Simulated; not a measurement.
# AlH3: single point in a Gaussian basis, by script

Aim: a single point in a Gaussian basis, for AlH3, run from a script. SMILES: [AlH3].

Computed with an electronic-structure code, driven from Python. Level of theory: LC-ωPBE/def2-TZVP.

## 1. The structure

Bond lengths: Al1–H2 1.586 Å, Al1–H3 1.642 Å, Al1–H4 1.628 Å. Angles: H2–Al1–H3 119.6°, H2–Al1–H4 119.0°, H3–Al1–H4 120.9°.

No structure file is read: the coordinates are typed or built in the script.

## 2. The script

File alh3_energy.py:

```python
"""Single point of AlH3 in a Gaussian basis."""

import dft as az

geometry_ang = [
    ("Al", (0.0439, -0.056, 0.0094)),
    ("H", (0.6309, 0.6899, 1.2802)),
    ("H", (-1.3943, -0.8404, 0.1215)),
    ("H", (0.775, 0.1462, -1.4314)),
]
geometry = az.Crystal.molecule()
for symbol, xyz in geometry_ang:
    geometry = geometry.atom(symbol, xyz)

model = geometry.calculation()
model = model.basis(gaussian="def2-TZVP").functional("lc_wpbe")
trace = []
result = model.session().plan().execute(on_event=trace.append)
rep = result.report
for event in trace:
    if event["event"] == "mean_field_evaluation" and event["data"]["evaluation"] <= 25:
        print("pass {evaluation:3d}  E = {energy_ev:.6f} eV  gradient {gradient_ev:.1e}".format(**event["data"]))

print(f"E = {rep['free_energy_ev']:.6f} eV = {rep['free_energy_ev'] / 27.211386246:.7f} Ha")
print("converged:", rep["converged"], " doubts:", rep["published_state_doubts"] or "none")

state = rep["mean_field"]["state"]
print(f"mean field: {state['energy']['hartree']:.7f} Ha, <S^2> = {abs(state['spin_squared']):.4f}, stability: {state.get('stability', {}).get('kind')}")
```

## 3. The run

The run is started by

```sh
$ python alh3_energy.py
```

Standard output:

```text
pass   1  E = -6642.511500 eV  gradient 7.8e+00
pass   2  E = -6642.780635 eV  gradient 2.2e+00
pass   3  E = -6642.796741 eV  gradient 1.0e+00
pass   4  E = -6642.798380 eV  gradient 1.2e-01
pass   5  E = -6642.798630 eV  gradient 1.2e-01
pass   6  E = -6642.798726 eV  gradient 1.8e-02
pass   7  E = -6642.794829 eV  gradient 2.1e-02
pass   8  E = -6642.794831 eV  gradient 3.4e-03
pass   9  E = -6642.794831 eV  gradient 5.4e-04
pass  10  E = -6642.794831 eV  gradient 7.1e-05
pass  11  E = -6642.794831 eV  gradient 7.2e-05
E = -6642.794831 eV = -244.1182074 Ha
converged: True  doubts: none
mean field: -244.1182074 Ha, <S^2> = 0.0000, stability: minimum
```

Run time: 0.9 s. Hardware: 1 thread of Arm Neoverse V2, shared host; peak memory 0.14 GiB.

Lines on the test bed's own set-up are left out of the output.

## 4. Size and end state of the run

From the engine's report, whether the script printed it or not:

| item | value |
| --- | --- |
| SCF cycles in all | 11 |
| orbitals | 55 |
| total energy (eV) | -6642.79483 |

## 5. The command-line twin

Run from a file, the same calculation prints its log.

File input.yaml:

```yaml
crystal:
  periodic: [false, false, false]
  atoms:
    - { symbol: Al, position_ang: [0.0439, -0.056, 0.0094] }
    - { symbol: H, position_ang: [0.6309, 0.6899, 1.2802] }
    - { symbol: H, position_ang: [-1.3943, -0.8404, 0.1215] }
    - { symbol: H, position_ang: [0.775, 0.1462, -1.4314] }
basis:
  gaussian: { orbitals: def2-TZVP }
hamiltonian:
  xc: lc_wpbe
```

The run is started by

```sh
$ dft run input.yaml --threads 1 --pin off --max-ram 4096MiB --backend cpu --events-out ev --progress --plain --runs-dir out
```

Standard output:

```text
Warning: RAYON_NUM_THREADS=1 ignored (pool sized by the plan → 1); use --threads N
Engine: dft, aarch64-unknown-linux-gnu
Functional definition: LC-wPBE
  parameter omega = 0.4/bohr
  exchange = pbe_x_sr(omega) + exact_x_lr(omega)
  correlation = pbe_c
391 factors; their error is unknown
176 factors; integrals over basis functions are off by at most 3.2e-5 eV
mean field evaluation 1: about -6642.5115 eV, gradient 7.8e0 eV
mean field evaluation 2: about -6642.7806 eV, gradient 2.2e0 eV
mean field evaluation 4: about -6642.7984 eV, gradient 1.2e-1 eV
mean field evaluation 8: about -6642.7948 eV, gradient 3.4e-3 eV
mean field -6642.79483139 eV, -244.1182074054 hartree, gradient 7.2e-5 eV, S^2 0.000000; 0 other end points of the search recorded, 0 dependent functions left out
reference -6642.79483139 eV, -244.1182074057 hartree; 8, 8 occupied and 47, 47 virtual orbitals, 391 factors
Total energy: -6642.79483139 eV, -244.1182074057 hartree
```

It took 0.53 s on 1 thread of Arm Neoverse V2, shared host; peak memory 0.075 GiB.

Script and command line differ by 0.000 meV in the energy.

## 6. Summary of results

| quantity | value |
| --- | --- |
| total energy | -6642.7948 eV |

**Reading.** The run converged in 11 cycles with 55 orbitals. Reading the output:
- The geometry is a force-field or estimated start, not a minimum of this method, and the basis set is short of its limit.
- Early passes use coarser integrals and grids, so their energies can't be compared with the last.
